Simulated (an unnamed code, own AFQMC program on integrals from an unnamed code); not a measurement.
# Atomization energy of CH9N3Sn, singlet

```
atom    x (Å)    y (Å)    z (Å)
   C  -1.5628   1.2293  -0.0241
  Sn   0.1444  -0.0699   0.0317
   N   1.7098   0.3726   1.2554
   N  -0.4786  -1.8679   0.7840
   N   1.0281  -0.0128  -1.8116
   H  -2.0671   1.1554  -0.9986
   H  -2.2683   0.9478   0.7703
   H  -1.2434   2.2698   0.1289
   H   1.4622   0.3553   2.2426
   H   2.1354   1.2755   1.0560
   H   0.2320  -2.5956   0.7292
   H  -1.3215  -2.2309   0.3430
   H   0.3946  -0.2130  -2.5830
   H   1.8223  -0.6448  -1.8949
```

Atoms in their ground-state spins without spin–orbit coupling (mostly on UHF) minus the molecule (RHF), without zero-point energy. The geometry is a stationary point, not shown to be a minimum.

Basis def2-SVP with its core potentials. Only valence electrons are correlated. The unnamed code and our own AFQMC program on the same integrals; the CISD trial comes from CCSD amplitudes, and released means the phaseless constraint is let go. Error bars are statistical, one sigma. No spin–orbit coupling. The errors of all members are added in quadrature.

No full CI on the walks' own integrals is used here. The released AFQMC energy serves as the reference, which it does only where one determinant dominates, the energy is flat over the last release times and near the phaseless one (40 meV or 2 meV an electron, half that with transition metals). On small molecules, where full CI could be run and the noise was under 10 meV, such values lay within 10 meV of it in 19 cases of 20, a flattering rate, since the rule was set on those same cases; what remains of the bias isn't in the error bar. Each member takes its own surest rung, up to full CI.

The best estimate is CCSD(T) at the basis-set limit (CBS: def2-TZVPP and def2-QZVPP, with their diffuse functions for anions and beside diffuse sets, CCSD(T) itself extrapolated) plus the step from CCSD(T) to AFQMC with the constraint released in def2-SVP. Rows without CBS are in def2-SVP, the functionals in def2-TZVP; B2PLYP and the wave-function rows carry a basis error of their own. Core correlation and relativity beyond core potentials are missing, and ± holds the sampling alone.

Cautions: inner d shell frozen; no spin-orbit coupling; CH₉N₃Sn (singlet): the released value is read at 0.63 1/Eh with a noise of 19 meV, more than in the cases checked, later times being too noisy (meV from the phaseless value at times in 1/Eh: -2 ± 15 at 0.21, -1 ± 19 at 0.42, 10 ± 19 at 0.63, -20 ± 23 at 0.90); other spins of the molecule weren't checked.

Best estimate: 1117.2 ± 0.4 kcal/mol.

```csv
level,atomization energy (kcal/mol),error against the best estimate (kcal/mol)
HF,729.3,-387.9 ± 0.4
MP2,1021.8,-95.4 ± 0.4
CCSD,1005.4,-111.8 ± 0.4
CCSD(T),1017.0,-100.2 ± 0.4
ph-AFQMC/CISD,1018.2 ± 0.2,-99.0 ± 0.5
released AFQMC,1017.8 ± 0.4,-99.4
HF/CBS,744.0,-373.2 ± 0.4
MP2/CBS,1126.9,9.7 ± 0.4
CCSD(T)/CBS,1116.4,-0.8 ± 0.4
PBE,1123.7,6.5 ± 0.4
r2SCAN,1098.4,-18.8 ± 0.4
PBE0,1098.2,-19.0 ± 0.4
B3LYP,1101.7,-15.5 ± 0.4
wB97M-V,1111.8,-5.4 ± 0.4
B2PLYP,1091.7,-25.5 ± 0.4
```

Correlation beyond CCSD(T) changes it by less than twice the noise. Going to the basis-set limit adds 99.4 kcal/mol at CCSD(T). The perturbative (T) step is worth +11.6 kcal/mol.

Best estimates are given only where the step beyond CCSD(T) is under 0.3 eV and no member's determinant is very poor (T1 over 0.05, or 0.07 for open shells, ⟨S²⟩ too high by 0.3, two states mixed), so the hardest cases are missing from such tables.

The functionals ran in a triple-zeta set and keep a basis error of their own, a few kJ/mol for each bond in atomization energies and more for double hybrids, so close places among them and the extrapolated levels can swap.

Each member of a difference takes its own highest rung, so a best estimate needn't equal the limit plus the step of one row. Released energies are given only where the last usable release times agree within the noise; a slower fall can still hide under it. The exponents were fitted on light atoms, and def2 sets of heavy atoms don't grow evenly, so the limit is rough here.

Timing: runs behind this (inputs of 14 atoms), wall time on AMD EPYC 7R13 (Zen 3). For example: PBE/def2-SVP in the unnamed code, 4.9 s on one thread; PBE0/def2-SVP in the unnamed code, 7.5 s on one thread; B2PLYP/def2-SVP in the unnamed code, 9.5 s on one thread; r2SCAN/def2-SVP in the unnamed code, 10 s on one thread; wB97M-V/def2-SVP in the unnamed code, 25 s on one thread. The times give a sense of scale, and aren't a controlled comparison. The hosts were shared, and the unnamed code was a development build.
